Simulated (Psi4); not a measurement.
# CH4ClSi (SMILES C[SiH]Cl) at UM06-L/6-311+G(d,p)

What is the vertical doublet–quartet gap of CH4ClSi at UM06-L/6-311+G**? 

The results are computed with Psi4 1.11.

2 further runs of the same task are left out: 2 set aside as unsound or not needed.

### Step 1. The system as given

The species is CH4ClSi (7 atoms), meant as a doublet with charge 0. As SMILES, `C[SiH]Cl`. Geometry: relaxed at PBE0-D4/def2-TZVP.

Bond lengths: C1–Si2 1.866 Å, Si2–Cl3 2.064 Å, C1–H4 1.093 Å, C1–H5 1.094 Å, C1–H6 1.091 Å, Si2–H7 1.491 Å. Angles: C1–Si2–Cl3 109.5°, C1–Si2–H7 111.8°, Cl3–Si2–H7 107.0°, Si2–C1–H4 109.9°, Si2–C1–H5 110.0°, Si2–C1–H6 110.9°, H4–C1–H5 108.7°, H4–C1–H6 108.7°, H5–C1–H6 108.6°.

### Step 2. A single-point energy at UM06-L/6-311+G(d,p)

calc.inp reads:

```
memory 1.6 GB

molecule molecule1 {
  0 2
  C
  Si 1 1.866442
  Cl 2 2.063877 1 109.49775
  H 1 1.092752 2 109.92948 3 178.52084
  H 1 1.093794 4 108.67404 2 120.49115
  H 1 1.091159 4 108.65002 5 117.95451
  H 2 1.491211 1 111.78558 6 -179.73764
  symmetry c1
  no_reorient
  no_com
}

set globals {
  basis                6-311+G**
  reference            uks
  puream               true
  e_convergence        1e-09
  d_convergence        1e-08
  scf_type             pk
  dft_radial_points    99
  dft_spherical_points 590
  maxiter              200
}

E, wfn = energy('m06-l', return_wfn=True)
oeprop(wfn, 'WIBERG_LOWDIN_INDICES', 'MAYER_INDICES', 'LOWDIN_CHARGES', title='M06-L')
```

Command:

```sh
$ psi4 calc.inp calc.out -n 1
```

calc.out:

```text
[...]
  Running in c1 symmetry.
[...]
  Nuclear repulsion =  137.451286591914595
[...]
  Multiplicity = 2
[...]
  Nalpha       = 21
  Nbeta        = 20
[...]
    Number of basis functions: 106
[...]
   @UKS iter   1:  -789.89198125621817   -1.34013e-01   7.80693e-03 DIIS/ADIIS
[...]
   @UKS iter  13:  -790.22365485053797   -4.77485e-12   6.78821e-09 DIIS
[...]
   @S^2 Observed:                7.525998708E-01
[...]
    Orbital Energies [Eh]
    ---------------------
    Alpha Occupied:
       1A   -101.179390     2A    -65.860849     3A    -10.055195
       4A     -9.399391     5A     -7.107109     6A     -7.100904
       7A     -7.099940     8A     -5.272798     9A     -3.585600
      10A     -3.583326    11A     -3.579703    12A     -0.795306
      13A     -0.685524    14A     -0.484750    15A     -0.399782
      16A     -0.395680    17A     -0.354568    18A     -0.339623
      19A     -0.313941    20A     -0.286494    21A     -0.190761
    Alpha Virtual:
      22A     -0.008505    23A     -0.003350    24A      0.019732
      25A      0.026260    26A      0.038042    27A      0.049497
[...]
  @UKS Final Energy:  -790.22365485053797
   => Energetics <=
    Nuclear Repulsion Energy =            137.4512865919145952
    One-Electron Energy =               -1363.9812389346602686
    Two-Electron Energy =                 492.4500612961753632
    DFT Exchange-Correlation Energy =     -56.1437638039676443
    Empirical Dispersion Energy =           0.0000000000000000
    VV10 Nonlocal Energy =                  0.0000000000000000
    Total Energy =                       -790.2236548505379687
[...]
 Multipole Moments:
 ------------------------------------------------------------------------------------
     Multipole            Electronic (a.u.)      Nuclear  (a.u.)        Total (a.u.)
 ------------------------------------------------------------------------------------
 L = 1.  Multiply by 2.5417464519 to convert [e a0] to [Debye]
 Dipole X            :          1.1117116           -1.1079154            0.0037962
 Dipole Y            :         -4.2565164            4.8411713            0.5846548
 Dipole Z            :          5.7093337           -6.2627575           -0.5534238
 Magnitude           :                                                    0.8050550
[...]
```

It took 79 s on 1 thread of AMD EPYC 7R43 (Zen 3), shared host; peak memory 0.65 GiB.

### Step 3. The quartet: energy and gradient at UM06-L/6-311+G(d,p)

run_ase.py reads:

```python
import numpy as np
from ase.calculators.psi4 import Psi4
from ase import Atoms

mol = Atoms(['C', 'Si', 'Cl', 'H', 'H', 'H', 'H'], positions=[
    [-0.636800, 0.463300, -0.329000],
    [1.003800, -0.393300, -0.087600],
    [0.685200, -2.302900, 0.627600],
    [-0.475300, 1.484500, -0.682800],
    [-1.182000, 0.503000, 0.618400],
    [-1.249200, -0.066600, -1.060300],
    [1.854400, 0.312100, 0.913700],
])
calc = Psi4(atoms=mol, method='m06-l', basis='6-311+G**', memory='1600MB', num_threads=1, charge=0, multiplicity=4, label='calc', reference='uks')
calc.psi4.set_options({'puream': True, 'e_convergence': 1e-09, 'd_convergence': 1e-08, 'scf_type': 'pk', 'dft_radial_points': 99, 'dft_spherical_points': 590, 'maxiter': 200})
mol.calc = calc

forces = mol.get_forces()
print(f'energy: {mol.get_potential_energy():.6f} eV')
print('forces / eV A^-1')
print(np.round(forces, 5))
```

Command:

```sh
$ python run_ase.py
```

calc.dat (excerpt; [...] marks lines left out):

```text
[...]
  Running in c1 symmetry.
[...]
  Nuclear repulsion =  137.451277302862053
[...]
  Multiplicity = 4
[...]
  Nalpha       = 22
  Nbeta        = 19
[...]
    Number of basis functions: 106
[...]
   @UKS iter   1:  -789.50268650954592    2.55279e-01   8.47724e-03 ADIIS/DIIS
[...]
   @UKS iter  22:  -789.95826121194352   -1.93268e-12   8.06201e-09 DIIS
[...]
   @S^2 Observed:                3.754804644E+00
[...]
  @UKS Final Energy:  -789.95826121194352
   => Energetics <=
    Nuclear Repulsion Energy =            137.4512773028620529
    One-Electron Energy =               -1362.8058666377505688
    Two-Electron Energy =                 491.4554622137968636
    DFT Exchange-Correlation Energy =     -56.0591340908519200
    Empirical Dispersion Energy =           0.0000000000000000
    VV10 Nonlocal Energy =                  0.0000000000000000
    Total Energy =                       -789.9582612119435225
[...]
 Multipole Moments:
 ------------------------------------------------------------------------------------
     Multipole            Electronic (a.u.)      Nuclear  (a.u.)        Total (a.u.)
 ------------------------------------------------------------------------------------
 L = 1.  Multiply by 2.5417464519 to convert [e a0] to [Debye]
 Dipole X            :          2.2787384           -3.1591664           -0.8804279
 Dipole Y            :         -7.0999503            7.2208313            0.1208810
 Dipole Z            :          1.5426675           -1.3288405            0.2138270
 Magnitude           :                                                    0.9140501
[...]
  -Total Gradient:
     Atom            X                  Y                   Z
    ------   -----------------  -----------------  -----------------
       1        0.029796127456    -0.025047666627    -0.005976650947
       2       -0.046479554699    -0.059390938004     0.051443269332
       3        0.019853040504     0.082250920153    -0.033732633935
       4       -0.001475452055     0.002755357612    -0.001062141240
       5        0.001141647909     0.001342294448    -0.001541575759
       6       -0.004360279091     0.006752006370     0.001019985664
       7        0.001517542404    -0.008581976759    -0.010223064578
[...]
```

Standard output:

```text
energy: -21495.859189 eV
forces / eV A^-1
[[-1.53218  1.288    0.30733]
 [ 2.39007  3.054   -2.64532]
 [-1.02088 -4.22951  1.7346 ]
 [ 0.07587 -0.14169  0.05462]
 [-0.05871 -0.06902  0.07927]
 [ 0.22421 -0.3472  -0.05245]
 [-0.07804  0.4413   0.52569]]
```

Wall time 3.1 min (1 thread of AMD EPYC 7R43 (Zen 3), shared host); peak memory 0.66 GiB.

### Step 4. Outcome

At UM06-L/6-311+G**:

| quantity | value |
| --- | --- |
| doublet: total energy | -790.22365 Eh |
| doublet: dipole moment | 2.05 D |
| doublet: HOMO energy (highest over α and β) | -5.19 eV |
| doublet: LUMO energy (lowest over α and β) | -3.26 eV |
| doublet: ⟨S²⟩ | 0.753 |
| quartet: total energy | -789.95826 Eh |
| quartet: dipole moment | 2.32 D |
| quartet: HOMO energy (highest over α and β) | -1.16 eV |
| quartet: ⟨S²⟩ | 3.755 |
| quartet: largest force on an atom | 4.694 eV/Å |
| vertical energy of the quartet above the doublet | 7.222 eV |

**Reading.** At this shape the quartet lies 7.22 eV (167 kcal/mol) above the doublet.
